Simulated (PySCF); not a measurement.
C4H5N. Atoms are numbered in the order given.

```xyz
10

C      0.0000     0.7135     0.9858
C      0.0000    -0.7135     0.9858
C      0.0000    -1.1248    -0.3342
N      0.0000     0.0000    -1.1223
C      0.0000     1.1248    -0.3342
H      0.0000     1.3667     1.8561
H      0.0000    -1.3667     1.8561
H      0.0000    -2.1209    -0.7708
H      0.0000     0.0000    -2.1333
H      0.0000     2.1209    -0.7708
```
Charge 0, spin multiplicity 1.

Coordinates come from a B3LYP-D3(BJ)/def2-SVP optimisation.

These are PySCF with r2SCAN/def2-TZVP values and carry that method's errors.

Atomic charges (e):

| atom | IAO | meta-Löwdin |
|---|---|---|
| C1 | -0.22 | -0.19 |
| C2 | -0.22 | -0.19 |
| C3 | -0.12 | -0.11 |
| N4 | -0.22 | -0.16 |
| C5 | -0.12 | -0.11 |
| H6 | 0.16 | 0.13 |
| H7 | 0.16 | 0.13 |
| H8 | 0.16 | 0.13 |
| H9 | 0.29 | 0.25 |
| H10 | 0.16 | 0.13 |

Computed Mayer and Wiberg (Löwdin basis) orders of the bonds:
```tsv
bond	Mayer	Wiberg
C1–C2	1.32	1.48
C2–C3	1.58	1.72
C3–N4	1.17	1.50
C1–C5	1.58	1.72
N4–C5	1.17	1.50
C1–H6	0.98	0.85
C2–H7	0.98	0.85
C3–H8	0.95	0.87
N4–H9	0.92	0.87
C5–H10	0.95	0.87
```
